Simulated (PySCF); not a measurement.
Gas-phase reaction: Si₂H₆ + 2 CH₃ + 2 CF₂ ⇌ 2 (CH₃)₂SiF₂

Computed with PySCF and rigid-rotor harmonic-oscillator thermochemistry at 1 bar. † marks an energy on the PBE0/def2-TZVP geometry and frequencies; other levels use their own. CCSD(T) freezes the core. 6-31G* has spherical d functions here. Open shells (unrestricted): CH₃ (multiplicity 2); the rest are closed-shell singlets. B3LYP is the form with VWN-RPA correlation. CCSD(T) isn't extrapolated to the basis-set limit.

PBE0/def2-SVP† gives ΔH°(298 K) = -1709 kJ.

### Question
What do B3LYP/6-31G*, HF/def2-TZVP†, CCSD(T)/def2-SVP† give?

### Answer
B3LYP/6-31G*: -1708 kJ; HF/def2-TZVP†: -1602 kJ; CCSD(T)/def2-SVP†: -1657 kJ. For scale, ΔH°(298 K) is -1709 kJ at this level, -1795 kJ at ωB97M-V/def2-TZVP†, and runs from -1913 to -1580 kJ over the 18 levels computed.
